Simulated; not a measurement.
1T (CdI2-type) CdI₂

These are r²SCAN (plane waves, PAW) values and carry that method's errors.

Settings: plane-wave cutoff 500 eV, 12×12×6 k mesh (along the axes of the cell as run), gaussian smearing 0.02 eV, scalar-relativistic PAW data made under PBE.

Cell (relaxed at this level):

```cif
data_CdI2
_chemical_formula_sum 'Cd1 I2'
_space_group_name_H-M_alt 'P-3m1'
_space_group_IT_number 164
_space_group_name_Hall '-P 3 2"'
_cell_length_a 4.28831
_cell_length_b 4.28831
_cell_length_c 7.20138
_cell_angle_alpha 90.000
_cell_angle_beta 90.000
_cell_angle_gamma 120.000
loop_
_atom_site_label
_atom_site_type_symbol
_atom_site_symmetry_multiplicity
_atom_site_Wyckoff_symbol
_atom_site_fract_x
_atom_site_fract_y
_atom_site_fract_z
_atom_site_occupancy
Cd1 Cd 1 a 0.00000 0.00000 0.00000 1
I1 I 2 d 0.33333 0.66667 0.23818 1
```

```
Quantity                       Result
--------  ---------------------------
band gap  2.84 eV (on the SCF k mesh)
```

Note: the cell comes from a level without a dispersion term, which matters for the spacing of layers, chains or molecules; the cell has widely spaced layers and the level no dispersion term, so their spacing and the moduli can rest on weak binding.

Spin–orbit coupling is not included; with these elements it can move the gap by several tenths of an eV or more.

The computed numbers hold no vibrational or temperature effects.
